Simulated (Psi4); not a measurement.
# B2PLYP/def2-SVPD run of CH3BO (SMILES [H]B([H])([H])<-[C-]#[O+]), part 2 of 2

Psi4 1.11. The steps go on from the part before.

### 3 The doublet anion at the same level

File ch3bo.py:

```python
import psi4

psi4.set_memory(1600000000)
psi4.set_num_threads(1)
psi4.core.set_output_file('psi4.out', False)

molecule = psi4.geometry("""
-1 2
B     -0.013250     0.005270    -0.516110
C      0.011910     0.007900     0.957520
O      0.044170    -0.008430     2.099160
H      1.125420     0.004210    -0.852220
H     -0.589380     0.982500    -0.862300
H     -0.578870    -0.991440    -0.826050
units angstrom
symmetry c1
""")

options = {'reference': 'uks', 'puream': True, 'e_convergence': 1e-09, 'd_convergence': 1e-08, 'scf_type': 'pk', 'dft_radial_points': 99, 'dft_spherical_points': 590, 'num_frozen_docc': 3, 'maxiter': 200}
psi4.set_options(options)

e = psi4.energy('b2plyp/def2-SVPD', molecule=molecule)
print('E =', round(e, 9))
for k, v in sorted(psi4.core.scalar_variables().items()):
    print(f'{k:45s} {v:18.10f}')
```

Run with:

```console
$ python ch3bo.py
```

psi4.out:

```text
=> Loading Basis Set <=

    Name: DEF2-SVPD
    Role: ORBITAL
    Keyword: BASIS

         ---------------------------------------------------------
                                   SCF
                              UKS Reference
                        1 Threads,   1525 MiB Core
         ---------------------------------------------------------

  ==> Geometry <==

    Molecular point group: c1
    Full point group: C1

    Geometry (in Angstrom), charge = -1, multiplicity = 2:

       Center              X                  Y                   Z               Mass
    ------------   -----------------  -----------------  -----------------  -----------------
         B           -0.028962899206     0.004955566944    -1.392286108980    11.009305360000
         C           -0.003802899206     0.007585566944     0.081343891020    12.000000000000
         O            0.028457100794    -0.008744433056     1.222983891020    15.994914619570
         H            1.109707100794     0.003895566944    -1.728396108980     1.007825032230
         H           -0.605092899206     0.982185566944    -1.738476108980     1.007825032230
         H           -0.594582899206    -0.991754433056    -1.702226108980     1.007825032230

  Running in c1 symmetry.

  Rotational constants: A =      4.29154  B =      0.29937  C =      0.29936 [cm^-1]
  Rotational constants: A = 128657.20887  B =   8974.82293  C =   8974.65970 [MHz]
  Nuclear repulsion =   57.076153612729442

  Charge       = -1
  Multiplicity = 2
  Electrons    = 23
  Nalpha       = 12
  Nbeta        = 11

  ==> Algorithm <==

  SCF Algorithm Type is PK.
  DIIS enabled.
  MOM disabled.
  Fractional occupation disabled.
  Guess Type is SAD.
  Energy threshold   = 1.00e-09
  Density threshold  = 1.00e-08
  Integral threshold = 1.00e-12

  ==> Primary Basis <==

  Basis Set: DEF2-SVPD
    Blend: DEF2-SVPD
    Number of shells: 37
    Number of basis functions: 87
    Number of Cartesian functions: 93
    Spherical Harmonics?: true
    Max angular momentum: 2

  ==> DFT Potential <==

   => LibXC <=

    Version 7.1.2

   => Composite Functional: B2PLYP <=

    B2PLYP Double Hybrid Exchange-Correlation Functional

    Deriv               =              1
    GGA                 =           TRUE
    Meta                =          FALSE

    Exchange Hybrid     =           TRUE
    MP2 Hybrid          =           TRUE

   => Exchange Functionals <=

    0.4700     XC_GGA_X_B88

   => Exact (HF) Exchange <=

    0.5300               HF

   => Correlation Functionals <=

    0.7300     XC_GGA_C_LYP

   => MP2 Correlation <=

    0.2700       MP2

   => LibXC Density Thresholds  <==

    XC_GGA_C_LYP:  1.00E-14
    XC_GGA_X_B88:  1.00E-15

   => Molecular Quadrature <=

    Radial Scheme          =       TREUTLER
    Pruning Scheme         =           NONE
    Nuclear Scheme         =       TREUTLER

    Blocking Scheme        =         OCTREE
    BS radius alpha        =              1
    Pruning alpha          =              1
    Radial Points          =             99
    Spherical Points       =            590
    Total Points           =         337581
    Total Blocks           =           2487
    Max Points             =            256
    Max Functions          =             87
    Weights Tolerance      =       1.00E-15

  ==> Integral Setup <==

  Using in-core PK algorithm.
   Calculation information:
      Number of atoms:                   6
      Number of AO shells:              37
      Number of primitives:             61
      Number of atomic orbitals:        93
      Number of basis functions:        87

      Integral cutoff                 1.00e-12
      Number of threads:                 1

  Performing in-core PK
  Using 14657412 doubles for integral storage.
  We computed 245896 shell quartets total.
  Whereas there are 247456 unique shell quartets.

  ==> DiskJK: Disk-Based J/K Matrices <==

    J tasked:                  Yes
    K tasked:                  Yes
    wK tasked:                  No
    Memory [MiB]:              437
    Schwarz Cutoff:          1E-12

  Cached 50.0% of DFT collocation blocks in 0.392 [GiB].

  Minimum eigenvalue in the overlap matrix is 1.7928003186E-04.
  Reciprocal condition number of the overlap matrix is 2.1954600844E-05.
    Using symmetric orthogonalization.

  ==> Pre-Iterations <==

  SCF Guess: Superposition of Atomic Densities via on-the-fly atomic UHF (no occupation information).

   -------------------------
    Irrep   Nso     Nmo
   -------------------------
     A         87      87
   -------------------------
    Total      87      87
   -------------------------

  ==> Iterations <==

                        Total Energy        Delta E     RMS |[F,P]|

   @UKS iter SAD:  -138.90735703091883   -1.38907e+02   0.00000e+00
   @UKS iter   1:  -139.36599549994804   -4.58638e-01   6.25201e-03 ADIIS/DIIS
   @UKS iter   2:  -139.29712154191546    6.88740e-02   7.14727e-03 ADIIS/DIIS
   @UKS iter   3:  -139.52895414353662   -2.31833e-01   2.05898e-03 ADIIS/DIIS
   @UKS iter   4:  -139.54669409452362   -1.77400e-02   5.74539e-04 ADIIS/DIIS
   @UKS iter   5:  -139.54894223471169   -2.24814e-03   2.49185e-04 ADIIS/DIIS
   @UKS iter   6:  -139.54925811538840   -3.15881e-04   1.13634e-04 ADIIS/DIIS
   @UKS iter   7:  -139.54943049081737   -1.72375e-04   3.64844e-05 DIIS
   @UKS iter   8:  -139.54950828851264   -7.77977e-05   1.94019e-05 DIIS
   @UKS iter   9:  -139.54954881560954   -4.05271e-05   1.00489e-05 DIIS
   @UKS iter  10:  -139.54956417001500   -1.53544e-05   4.53096e-06 DIIS
   @UKS iter  11:  -139.54956594941470   -1.77940e-06   1.13957e-06 DIIS
   @UKS iter  12:  -139.54956604386658   -9.44519e-08   3.97361e-07 DIIS
   @UKS iter  13:  -139.54956604922518   -5.35860e-09   1.59860e-07 DIIS
   @UKS iter  14:  -139.54956604983664   -6.11465e-10   7.61223e-08 DIIS
   @UKS iter  15:  -139.54956604998702   -1.50379e-10   3.74066e-08 DIIS
   @UKS iter  16:  -139.54956605004833   -6.13056e-11   2.78407e-08 DIIS
   @UKS iter  17:  -139.54956605010952   -6.11919e-11   2.47398e-08 DIIS
   @UKS iter  18:  -139.54956605014593   -3.64082e-11   2.43785e-08 DIIS
   @UKS iter  19:  -139.54956605018455   -3.86251e-11   2.41084e-08 DIIS
   @UKS iter  20:  -139.54956605025552   -7.09690e-11   2.38709e-08 DIIS
   @UKS iter  21:  -139.54956605057328   -3.17755e-10   2.29364e-08 DIIS
   @UKS iter  22:  -139.54956605202216   -1.44888e-09   1.84167e-08 DIIS
   @UKS iter  23:  -139.54956605334704   -1.32488e-09   1.25599e-08 DIIS
   @UKS iter  24:  -139.54956605391291   -5.65876e-10   6.42309e-09 DIIS
  Energy and wave function converged.

  ==> Post-Iterations <==

   Electrons on quadrature grid:
      Nalpha   =   11.9999998323 ; deviation = -1.677e-07
      Nbeta    =   10.9999999749 ; deviation = -2.507e-08
      Ntotal   =   22.9999998072 ; deviation = -1.928e-07

   @Spin Contamination Metric:   7.217964839E-03
   @S^2 Expected:                7.500000000E-01
   @S^2 Observed:                7.572179648E-01
   @S   Expected:                5.000000000E-01
   @S   Observed:                5.000000000E-01

    Orbital Energies [Eh]
    ---------------------

    Alpha Occupied:

       1A    -19.549104     2A    -10.445018     3A     -6.829858
       4A     -1.019408     5A     -0.491399     6A     -0.375341
       7A     -0.328121     8A     -0.287126     9A     -0.231029
      10A     -0.172512    11A     -0.165550    12A      0.071538

    Alpha Virtual:

      13A      0.186529    14A      0.226394    15A      0.265228
      16A      0.277626    17A      0.278396    18A      0.279828
      19A      0.306987    20A      0.310067    21A      0.342381
      22A      0.349604    23A      0.365337    24A      0.413758
      25A      0.422445    26A      0.423628    27A      0.475864
      28A      0.518423    29A      0.522062    30A      0.522489
      31A      0.550081    32A      0.551383    33A      0.555555
      34A      0.568214    35A      0.627687    36A      0.631693
      37A      0.640519    38A      0.654542    39A      0.657594
      40A      0.669338    41A      0.719065    42A      0.719475
      43A      0.785675    44A      0.799100    45A      0.800365
      46A      0.901560    47A      0.918709    48A      0.922548
      49A      0.924377    50A      0.928450    51A      0.972501
      52A      1.100874    53A      1.122924    54A      1.143231
      55A      1.229787    56A      1.247613    57A      1.250397
      58A      1.336571    59A      1.468984    60A      1.572401
      61A      1.574311    62A      1.781226    63A      1.840933
      64A      1.841896    65A      1.911521    66A      1.914901
      67A      1.959783    68A      2.069804    69A      2.070159
      70A      2.143787    71A      2.145155    72A      2.149806
      73A      2.239164    74A      2.367572    75A      2.458293
      76A      2.468720    77A      2.690538    78A      2.698396
      79A      2.975600    80A      3.017418    81A      3.023420
      82A      3.205818    83A      3.208562    84A      3.338767
      85A      3.717327    86A      3.718368    87A      4.285725

    Beta Occupied:

       1A    -19.540431     2A    -10.430684     3A     -6.831679
       4A     -1.000779     5A     -0.462192     6A     -0.361129
       7A     -0.279838     8A     -0.253063     9A     -0.212687
      10A     -0.162919    11A     -0.150305

    Beta Virtual:

      12A      0.186497    13A      0.226620    14A      0.273564
      15A      0.279689    16A      0.279933    17A      0.280122
      18A      0.294198    19A      0.310319    20A      0.312914
      21A      0.351797    22A      0.360506    23A      0.365458
      24A      0.425127    25A      0.425749    26A      0.437113
      27A      0.476994    28A      0.522039    29A      0.527920
      30A      0.530433    31A      0.553643    32A      0.556995
      33A      0.557558    34A      0.574400    35A      0.632587
      36A      0.632755    37A      0.650680    38A      0.658707
      39A      0.663462    40A      0.673289    41A      0.720113
      42A      0.730788    43A      0.790896    44A      0.801039
      45A      0.805878    46A      0.902560    47A      0.923375
      48A      0.925661    49A      0.926933    50A      0.930356
      51A      0.977292    52A      1.130799    53A      1.150192
      54A      1.155029    55A      1.238717    56A      1.248417
      57A      1.256652    58A      1.347256    59A      1.479188
      60A      1.573596    61A      1.580258    62A      1.786248
      63A      1.844342    64A      1.867331    65A      1.920421
      66A      1.922999    67A      1.964349    68A      2.087343
      69A      2.096815    70A      2.153264    71A      2.176664
      72A      2.181636    73A      2.245227    74A      2.371985
      75A      2.465599    76A      2.487879    77A      2.701512
      78A      2.702610    79A      2.978914    80A      3.019845
      81A      3.029939    82A      3.228533    83A      3.231601
      84A      3.356263    85A      3.722398    86A      3.749293
      87A      4.295328

    Final Occupation by Irrep:
              A
    DOCC [    11 ]
    SOCC [     1 ]
    NA   [    12 ]
    NB   [    11 ]

  @UKS Final Energy:  -139.54956605391291

   => Energetics <=

    Nuclear Repulsion Energy =             57.0761536127294420
    One-Electron Energy =                -307.0477108023965229
    Two-Electron Energy =                 119.7257366336281734
    DFT Exchange-Correlation Energy =      -9.3037454978740293
    Empirical Dispersion Energy =           0.0000000000000000
    VV10 Nonlocal Energy =                  0.0000000000000000
    Total Energy =                       -139.5495660539129119

  UHF NO Occupations:
  HONO-2 :   10  A 1.9987707
  HONO-1 :   11  A 1.9987333
  HONO-0 :   12  A 1.0000000
  LUNO+0 :   13  A 0.0012667
  LUNO+1 :   14  A 0.0012293
  LUNO+2 :   15  A 0.0008109
  LUNO+3 :   16  A 0.0001124

Computation Completed

Properties will be evaluated at   0.000000,   0.000000,   0.000000 [a0]

Properties computed using the SCF density matrix

 Multipole Moments:

 ------------------------------------------------------------------------------------
     Multipole            Electronic (a.u.)      Nuclear  (a.u.)        Total (a.u.)
 ------------------------------------------------------------------------------------

 L = 1.  Multiply by 2.5417464519 to convert [e a0] to [Debye]
 Dipole X            :          0.1255935           -0.0565855            0.0690079
 Dipole Y            :         -0.0517775           -0.0100865           -0.0618639
 Dipole Z            :          4.6956724           -3.5122344            1.1834380
 Magnitude           :                                                    1.1870614

 ------------------------------------------------------------------------------------

	total time  =         27 seconds =       0.45 minutes

   => Loading Basis Set <=

    Name: (DEF2-SVPD AUX)
    Role: RIFIT
    Keyword: DF_BASIS_MP2

	 --------------------------------------------------------
	                          DF-MP2
	      2nd-Order Density-Fitted Moller-Plesset Theory
	              UMP2 Wavefunction,   1 Threads

	 --------------------------------------------------------

	 --------------------------------------------------------
	                 NBF =    87, NAUX =   261
	 --------------------------------------------------------
	   CLASS    FOCC     OCC    AOCC    AVIR     VIR    FVIR
	   ALPHA       3      12       9      75      75       0
	    BETA       3      11       8      76      76       0
	 --------------------------------------------------------

	-----------------------------------------------------------
	 ==================> DF-MP2 Energies <====================
	-----------------------------------------------------------
	 Reference Energy          =    -139.5495660539129119 [Eh]
	 Singles Energy            =      -0.0000000000000000 [Eh]
	 Same-Spin Energy          =      -0.1315059280281036 [Eh]
	 Opposite-Spin Energy      =      -0.3888954343242616 [Eh]
	 Correlation Energy        =      -0.5204013623523652 [Eh]
	 Total Energy              =    -140.0699674162652855 [Eh]
	-----------------------------------------------------------
	 ================> DF-SCS-MP2 Energies <==================
	-----------------------------------------------------------
	 SCS Same-Spin Scale       =       0.3333333333333333 [-]
	 SCS Opposite-Spin Scale   =       1.2000000000000000 [-]
	 SCS Same-Spin Energy      =      -0.0438353093427012 [Eh]
	 SCS Opposite-Spin Energy  =      -0.4666745211891139 [Eh]
	 SCS Correlation Energy    =      -0.5105098305318151 [Eh]
	 SCS Total Energy          =    -140.0600758844447284 [Eh]
	-----------------------------------------------------------

    B2PLYP Energy Summary
    ---------------------
    DFT Reference Energy                  =  -139.5495660539129119
    Scaled MP2 Correlation                =    -0.1405083678351386
    @Final double-hybrid DFT total energy =  -139.6900744217480508

	total time  =          0 seconds =       0.00 minutes
```

On the terminal:

```text
Memory set to   1.490 GiB by Python driver.
  Threads set to 1 by Python driver.
E = -139.690074422
B2PLYP DOUBLE-HYBRID CORRECTION ENERGY             -0.1405083678
B2PLYP TOTAL ENERGY                              -139.6900744217
CURRENT ENERGY                                   -139.6900744217
CURRENT REFERENCE ENERGY                         -139.5495660539
DD SOLVATION ENERGY                                 0.0000000000
DFT FUNCTIONAL TOTAL ENERGY                      -139.5495660539
DFT TOTAL ENERGY                                 -139.6900744217
DFT VV10 ENERGY                                     0.0000000000
DFT XC ENERGY                                      -9.3037454979
DOUBLE-HYBRID CORRECTION ENERGY                    -0.1405083678
GRID ELECTRONS ALPHA                               11.9999998323
GRID ELECTRONS BETA                                10.9999999749
GRID ELECTRONS TOTAL                               22.9999998072
NUCLEAR REPULSION ENERGY                           57.0761536127
ONE-ELECTRON ENERGY                              -307.0477108024
PCM POLARIZATION ENERGY                             0.0000000000
PE ENERGY                                           0.0000000000
SCF ITERATION ENERGY                             -139.5495660539
SCF ITERATIONS                                     24.0000000000
SCF TOTAL ENERGY                                 -139.5495660539
TWO-ELECTRON ENERGY                               119.7257366336
XC GRID RADIAL POINTS                              99.0000000000
XC GRID SPHERICAL POINTS                          590.0000000000
XC GRID TOTAL POINTS                           337581.0000000000
```

Wall time 28 s (1 thread of AMD EPYC 9R45 (Zen 5), shared host); peak memory 0.73 GiB.

### 4 Results

This closing draws on all 2 parts.

At B2PLYP/def2-SVPD, 3 core orbitals frozen:

| quantity | value |
| --- | --- |
| singlet CH3BO: total energy | -139.72750 Eh |
| singlet CH3BO: HOMO energy (SCF part's orbitals) | -10.88 eV |
| singlet CH3BO: LUMO energy (SCF part's orbitals) | -0.09 eV |
| singlet CH3BO: HOMO–LUMO gap (SCF part's orbitals) | 10.79 eV |
| doublet anion: total energy | -139.69007 Eh |
| doublet anion: HOMO energy (SCF part's orbitals) (highest over α and β) | 1.95 eV |
| doublet anion: LUMO energy (SCF part's orbitals) (lowest over α and β) | 5.07 eV |
| doublet anion: ⟨S²⟩ | 0.757 |
| vertical electron affinity (to the doublet anion) | -1.018 eV |

The anion lies 1.02 eV (98 kJ/mol) above the neutral: the electron isn't bound at this level, and such a value depends on the basis. The HOMO (doublet anion) lies at positive energy, 1.95 eV; only total energies tell whether the electron is bound.
